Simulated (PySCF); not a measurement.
# doublet C3H3N− at 6 levels

We compute a comparison of 6 runs (U-r2SCAN/def2-SVPD, UB3LYP/def2-SVPD, UBHLYP/def2-SVPD, UBLYP/def2-SVPD, USVWN5/def2-SVPD, UTPSS/def2-SVPD) of doublet C3H3N−. The job is set up through a Python script.

Program for the calculation: PySCF 2.14.0.

4 further runs of the same task are left out: 4 set aside as unsound or not needed. Runs told in other sessions of the task aren't counted.

### 1 The system as given

The species is C3H3N− (7 atoms), meant as a doublet with charge -1. SMILES of the parent species: `[H]/N=C/C#C`. Geometry: relaxed at GFN2-xTB. That shape belongs to the parent species and isn't relaxed for this state.

Bond lengths: N2–C3 1.259 Å, C3–C4 1.417 Å, C4–C5 1.201 Å, H1–N2 1.018 Å, C3–H6 1.102 Å, C5–H7 1.050 Å. Angles: N2–C3–C4 120.9°, C3–C4–C5 177.6°, N2–C3–H6 125.8°, C4–C3–H6 113.3°, H1–N2–C3 115.4°, C4–C5–H7 179.2°.

### 2 The energy at U-r2SCAN/def2-SVPD (run 1)

run.py

```python
from pyscf import gto, dft

system = gto.M(
    atom='''
H      0.783940    -2.067320     1.200570
N      0.112220    -1.500030     0.688220
C      0.514480    -0.352890     0.359800
C     -0.324330     0.534880    -0.357990
C     -0.997770     1.319980    -0.968440
H      1.507820     0.069130     0.581950
H     -1.596370     1.996260    -1.504120
''',
    max_memory=1860,
    charge=-1,
    verbose=3,
    basis='def2-svpd',
    spin=1,
)

mf = dft.UKS(system)
mf.xc = 'r2scan'
mf.grids.level = 5
mf.conv_tol = 1e-10
mf.kernel()
if not mf.converged:
    mf = mf.newton().run(mf.mo_coeff, mf.mo_occ)

e_tot = mf.e_tot
print('Final energy', e_tot)
```

Started as:

```sh
$ OMP_NUM_THREADS=1 python run.py
```

What it wrote:

```text
converged SCF energy = -170.526979438616  <S^2> = 0.75724014  2S+1 = 2.0072271
Final energy -170.5269794386157
```

It took 1.8 min on 1 thread of Arm Neoverse V2, shared host; peak memory 0.61 GiB.

### 3 A single-point energy at UB3LYP/def2-SVPD (run 2)

run.py

```python
from pyscf import gto, dft

molecule = gto.M(
    atom='''
H        0.783940      -2.067320       1.200570
N        0.112220      -1.500030       0.688220
C        0.514480      -0.352890       0.359800
C       -0.324330       0.534880      -0.357990
C       -0.997770       1.319980      -0.968440
H        1.507820       0.069130       0.581950
H       -1.596370       1.996260      -1.504120
''',
    basis='def2-svpd',
    spin=1,
    max_memory=1860,
    verbose=3,
    charge=-1,
)

mf = dft.UKS(molecule)
mf.xc = 'b3lyp'
mf.grids.level = 5
mf.conv_tol = 1e-10
mf.kernel()
if not mf.converged:
    mf = mf.newton().run(mf.mo_coeff, mf.mo_occ)

etot = mf.e_tot
print('E(%s) = %.9f' % ('B3LYP', etot))
```

Started as:

```sh
$ OMP_NUM_THREADS=1 python run.py
```

What it wrote:

```text
WARN: HOMO -0.125391319530341 >= LUMO -0.125391319530342

WARN: HOMO 0.18548462545567 >= LUMO 0.186047710217807

converged SCF energy = -170.639025508653  <S^2> = 0.75606667  2S+1 = 2.0060575
E(B3LYP) = -170.639025509
```

Wall time 43 s (1 thread of Arm Neoverse V2, shared host); peak memory 0.55 GiB.

Runs 3 to 5 aren't shown in full; the table further down has their settings and results.

### 4 A single-point energy at UTPSS/def2-SVPD (run 6)

run.py

```python
from pyscf import gto, dft

mol = gto.Mole()
mol.atom = '''
H      1.481432    -3.906669     2.268748
N      0.212065    -2.834646     1.300547
C      0.972226    -0.666865     0.679923
C     -0.612895     1.010777    -0.676503
C     -1.885512     2.494401    -1.830086
H      2.849367     0.130637     1.099726
H     -3.016702     3.772385    -2.842375
'''
mol.unit = 'bohr'
mol.charge = -1
mol.basis = 'def2-svpd'
mol.max_memory = 1860
mol.spin = 1
mol.verbose = 3
mol.build()

ks = dft.UKS(mol, xc='tpss')
ks.grids.level = 5
ks.conv_tol = 1e-10
ks.kernel()
if not ks.converged:
    ks = ks.newton().run(ks.mo_coeff, ks.mo_occ)

e_final = ks.e_tot
print('E = %.10f Eh' % e_final)
```

Started as:

```sh
$ OMP_NUM_THREADS=1 python run.py
```

What it wrote:

```text
WARN: HOMO -0.139530510426696 >= LUMO -0.139530510426695

converged SCF energy = -170.661472785169  <S^2> = 0.75393007  2S+1 = 2.0039262
E = -170.6614727852 Eh
```

It took 99 s on 1 thread of Arm Neoverse V2, shared host; peak memory 0.61 GiB.

### 5 Overview of the runs

| run | level | energy (Eh) | HOMO energy (eV) | LUMO energy (eV) | ⟨S²⟩ | wall time |
| --- | --- | --- | --- | --- | --- | --- |
| 1 | U-r2SCAN/def2-SVPD | -170.526979 | 3.39 | 4.80 | 0.757 | 1.8 min |
| 2 | UB3LYP/def2-SVPD | -170.639026 | 2.81 | 4.80 | 0.756 | 43 s |
| 3 | UBHLYP/def2-SVPD | -170.521286 | 1.76 | 5.46 | 0.766 | 45 s |
| 4 | UBLYP/def2-SVPD | -170.574345 | 3.71 | 4.46 | 0.752 | 36 s |
| 5 | USVWN5/def2-SVPD | -169.122683 | 3.44 | 4.05 | 0.751 | 26 s |
| 6 | UTPSS/def2-SVPD | -170.661473 | 3.61 | 4.65 | 0.754 | 99 s |

### 6 Outcome

| quantity | value |
| --- | --- |
| run 6: total energy | -170.66147 Eh |
| run 6: HOMO energy (highest over α and β) | 3.61 eV |
| run 6: LUMO energy (lowest over α and β) | 4.65 eV |
| run 6: ⟨S²⟩ | 0.754 |

**Reading.** Totals of different functionals can't be ranked against each other. In all runs the HOMO lies above zero, from self-interaction, a short basis or an electron that isn't bound. All runs together took 6 min, the longest 1.8 min.
